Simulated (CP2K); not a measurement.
# PBE/TZV2P-MOLOPT-PBE-GTH (core potential) run of BH2ClO (SMILES OBCl)

Aim: the energy change on altering one bond length of BH2ClO at PBE/TZV2P-MOLOPT-PBE-GTH (core potential), from 2 runs. 

Program for the calculation: CP2K 2026.2.

1 further run of the same task is left out (set aside as unsound or not needed).

## Step 1: Starting point

The species is BH2ClO (5 atoms), meant as a singlet with charge 0. SMILES: `OBCl`. The coordinates come from a PBE0-D4/def2-TZVP relaxation. This is one conformer, not always the lowest.

Bond lengths: O1–B2 1.340 Å, B2–Cl3 1.766 Å, O1–H4 0.963 Å, B2–H5 1.189 Å. Angles: O1–B2–Cl3 121.0°, O1–B2–H5 119.8°, Cl3–B2–H5 119.2°, B2–O1–H4 113.9°.

## Step 2: The energy at PBE/TZV2P-MOLOPT-PBE-GTH (core potential)

molecule.xyz

```xyz
5

O     -0.863300    -0.618600    -0.002900
B      0.379000    -0.137200     0.137900
Cl     0.788600     1.496000    -0.395300
H     -1.477700     0.001200    -0.409700
H      1.223300    -0.815100     0.628600
```

run.inp

```
&global
    project_name run
    run_type ENERGY
    print_level MEDIUM
&end global

&force_eval
    method Quickstep
    &dft
        basis_set_file_name BASIS_MOLOPT_UZH
        potential_file_name POTENTIAL_UZH
        ! Quickstep
        &qs
            method GPW
            eps_default 1.0E-10
        &end qs
        ! plane-wave cutoff in Ry
        &mgrid
            cutoff 400
            rel_cutoff 50
            ngrids 4
        &end mgrid
        &poisson
            periodic NONE
            poisson_solver MULTIPOLE
        &end poisson
        &scf
            scf_guess ATOMIC
            eps_scf 1.0E-06
            max_scf 80
            added_mos 3
            &diagonalization
                algorithm STANDARD
            &end diagonalization
            &mixing
                method BROYDEN_MIXING
                alpha 0.4
                nbuffer 8
            &end mixing
        &end scf
        ! functional
        &xc
            &xc_functional PBE
            &end xc_functional
        &end xc
        ! extra output
        &print
            &moments
                periodic F
                reference COM
                max_moment 1
            &end moments
            &mo ON
                energies T
                occupation_numbers T
                ndigits 6
                &each
                    qs_scf 0
                &end each
                add_last NUMERIC
            &end mo
            &hirshfeld OFF
            &end hirshfeld
        &end print
    &end dft
    &subsys
        ! vacuum box
        &cell
            abc 9.7 9.3 8
            periodic NONE
        &end cell
        &topology
            coord_file_name molecule.xyz
            coord_file_format XYZ
            &center_coordinates
            &end center_coordinates
        &end topology
        &kind O
            basis_set TZV2P-MOLOPT-PBE-GTH-q6
            potential GTH-PBE-q6
        &end kind
        &kind B
            basis_set TZV2P-MOLOPT-PBE-GTH-q3
            potential GTH-PBE-q3
        &end kind
        &kind Cl
            basis_set TZV2P-MOLOPT-PBE-GTH-q7
            potential GTH-PBE-q7
        &end kind
        &kind H
            basis_set TZV2P-MOLOPT-PBE-GTH-q1
            potential GTH-PBE-q1
        &end kind
    &end subsys
&end force_eval
```

On the command line:

```console
$ OMP_NUM_THREADS=1 cp2k.psmp -i run.inp > run.out 2>&1
```

Standard output:

```text
CP2K| version string:                                       CP2K version 2026.2
[...]
 GLOBAL| Method name                                                        CP2K
[...]
 GLOBAL| Run type                                                         ENERGY
[...]
 DFT| Spin restricted Kohn-Sham (RKS) calculation                            RKS
 DFT| Multiplicity                                                             1
[...]
 DFT| Charge                                                                   0
[...]
 FUNCTIONAL| PBE:
 QS| Method:                                                                 GPW
[...]
 QS| Density cutoff [a.u.]:                                                200.0
[...]
 QS| Relative density cutoff [a.u.]:                                        25.0
[...]
                             - Atoms:                                          5
[...]
                             - Spherical basis functions:                    115
[...]
 Number of electrons:                                                         18
[...]
     1 NoMix/Diag. 0.40E+00    0.7     1.20746025       -34.8800918543 -3.49E+01
[...]
    19 Broy./Diag. 0.40E+00    1.0     0.00000050       -35.0978984953 -1.59E-06
  *** SCF run converged in    19 steps ***
[...]
  Overlap energy of the core charge distribution:               0.00000320901686
  Self energy of the core charge distribution:                -84.11035287431649
  Core Hamiltonian energy:                                     22.66820857568851
  Hartree energy:                                              34.55116697313843
  Exchange-correlation energy:                                 -8.20692437882715
  Total energy:                                               -35.09789849529984
[...]
                     Mulliken Population Analysis
 #  Atom  Element  Kind  Atomic population                           Net charge
       1     O        1          6.300275                             -0.300275
       2     B        2          2.414078                              0.585922
       3     Cl       3          7.336630                             -0.336630
       4     H        4          0.920734                              0.079266
       5     H        4          1.028283                             -0.028283
 # Total charge                             18.000000                 -0.000000
[...]
  Dipole moment [Debye]
    X= -0.1049078E+01 Y=  0.2205070E+00 Z= -0.3632017E+00  Total=      1.1318587
 ENERGY| Total FORCE_EVAL ( QS ) energy [hartree]            -35.097898495299845
[...]
```

Run time: 19 s. Hardware: 1 thread of Arm Neoverse V2, shared host; peak memory 1.1 GiB.

## Step 3: The distorted shape at the same level

gas.inp

```
&GLOBAL
  PROJECT gas
  RUN_TYPE ENERGY
  PRINT_LEVEL MEDIUM
&END GLOBAL
&FORCE_EVAL
  METHOD QUICKSTEP
  &DFT
    BASIS_SET_FILE_NAME BASIS_MOLOPT_UZH
    POTENTIAL_FILE_NAME POTENTIAL_UZH
    CHARGE 0
    MULTIPLICITY 1
    &QS
      METHOD GPW
      EPS_DEFAULT 1.0E-10
    &END QS
    &MGRID
      CUTOFF 400
      REL_CUTOFF 50
      NGRIDS 4
    &END MGRID
    ! cluster boundary conditions
    &POISSON
      PERIODIC NONE
      POISSON_SOLVER MULTIPOLE
    &END POISSON
    ! SCF settings
    &SCF
      SCF_GUESS ATOMIC
      EPS_SCF 1.0E-06
      MAX_SCF 40
      &OT ON
        MINIMIZER CG
        PRECONDITIONER FULL_ALL
      &END OT
      &OUTER_SCF
        EPS_SCF 1.0E-06
        MAX_SCF 10
      &END OUTER_SCF
    &END SCF
    &XC
      &XC_FUNCTIONAL PBE
      &END XC_FUNCTIONAL
    &END XC
    ! extra output
    &PRINT
      &MOMENTS
        PERIODIC F
        REFERENCE COM
        MAX_MOMENT 1
      &END MOMENTS
      &MO_CUBES
        NLUMO 1
        NHOMO -1
        WRITE_CUBE F
      &END MO_CUBES
      &HIRSHFELD OFF
      &END HIRSHFELD
    &END PRINT
  &END DFT
  ! atoms, cell and kinds
  &SUBSYS
    &CELL
      ABC [angstrom] 10.1 9.7 8.3
      PERIODIC NONE
    &END CELL
    &COORD
      UNIT bohr
      O     -2.4292051    -0.5284166    -0.4691585
      B     -0.0815984     0.3812976    -0.2030851
      Cl     0.6924334     3.4675983    -1.2106871
      H     -3.5902529     0.6428357    -1.2378991
      H      2.3117020    -1.5403158     1.1878818
    &END COORD
    &TOPOLOGY
      &CENTER_COORDINATES
      &END CENTER_COORDINATES
    &END TOPOLOGY
    &KIND O
      BASIS_SET TZV2P-MOLOPT-PBE-GTH-q6
      POTENTIAL GTH-PBE-q6
    &END KIND
    &KIND B
      BASIS_SET TZV2P-MOLOPT-PBE-GTH-q3
      POTENTIAL GTH-PBE-q3
    &END KIND
    &KIND Cl
      BASIS_SET TZV2P-MOLOPT-PBE-GTH-q7
      POTENTIAL GTH-PBE-q7
    &END KIND
    &KIND H
      BASIS_SET TZV2P-MOLOPT-PBE-GTH-q1
      POTENTIAL GTH-PBE-q1
    &END KIND
  &END SUBSYS
&END FORCE_EVAL
```

On the command line:

```console
$ OMP_NUM_THREADS=1 cp2k.psmp -i gas.inp > gas.out 2>&1
```

Standard output:

```text
CP2K| version string:                                       CP2K version 2026.2
[...]
 GLOBAL| Method name                                                        CP2K
[...]
 GLOBAL| Run type                                                         ENERGY
[...]
 DFT| Spin restricted Kohn-Sham (RKS) calculation                            RKS
 DFT| Multiplicity                                                             1
[...]
 DFT| Charge                                                                   0
[...]
 FUNCTIONAL| PBE:
 QS| Method:                                                                 GPW
[...]
 QS| Density cutoff [a.u.]:                                                200.0
[...]
 QS| Relative density cutoff [a.u.]:                                        25.0
[...]
                             - Atoms:                                          5
[...]
                             - Spherical basis functions:                    115
[...]
 Number of electrons:                                                         18
[...]
     1 OT CG       0.15E+00    0.8     0.13647913       -34.0055215815 -3.40E+01
[...]
    19 OT CG       0.73E-01    0.8     0.00000086       -35.0326429682 -1.17E-10
  *** SCF run converged in    19 steps ***
[...]
  Overlap energy of the core charge distribution:               0.00000140990735
  Self energy of the core charge distribution:                -84.11035287431649
  Core Hamiltonian energy:                                     22.39166512994746
  Hartree energy:                                              34.77497506483146
  Exchange-correlation energy:                                 -8.08893169859668
  Total energy:                                               -35.03264296822690
[...]
                     Mulliken Population Analysis
 #  Atom  Element  Kind  Atomic population                           Net charge
       1     O        1          6.296590                             -0.296590
       2     B        2          2.471458                              0.528542
       3     Cl       3          7.302281                             -0.302281
       4     H        4          0.917781                              0.082219
       5     H        4          1.011890                             -0.011890
 # Total charge                             18.000000                  0.000000
[...]
  Dipole moment [Debye]
    X= -0.1557384E+01 Y=  0.7954391E+00 Z= -0.7304034E+00  Total=      1.8951672
[...]
 WARNING : did not converge in ot_eigensolver
 number of iterations          299  exceeded maximum
 current gradient / target gradient   2.7421148503594706E-005  /    1.0000000000000001E-005
[...]
 HOMO - LUMO gap [eV] :    5.500934
 ENERGY| Total FORCE_EVAL ( QS ) energy [hartree]            -35.032642968226895
[...]
```

It took 27 s on 1 thread of Arm Neoverse V2, shared host; peak memory 0.65 GiB.

## Step 4: Results

At PBE/TZV2P-MOLOPT-PBE-GTH (core potential):

| quantity | value |
| --- | --- |
| first shape: total energy | -35.09790 Eh |
| first shape: dipole moment | 1.13 D |
| first shape: HOMO energy | -7.69 eV |
| first shape: LUMO energy | -1.39 eV |
| first shape: HOMO–LUMO gap | 6.30 eV |
| distorted shape: total energy | -35.03264 Eh |
| distorted shape: dipole moment | 1.90 D |
| distorted shape: HOMO energy | -7.09 eV |
| distorted shape: LUMO energy | -1.59 eV |
| distorted shape: HOMO–LUMO gap | 5.50 eV |
| energy change with the B2–H5 bond stretched from 1.189 to 1.783 Å | 1.776 eV |

What this shows: With the B2–H5 bond stretched from 1.189 to 1.783 Å the energy rises by 1.78 eV (171 kJ/mol). The first shape isn't relaxed at this level, so the change isn't measured from a minimum.
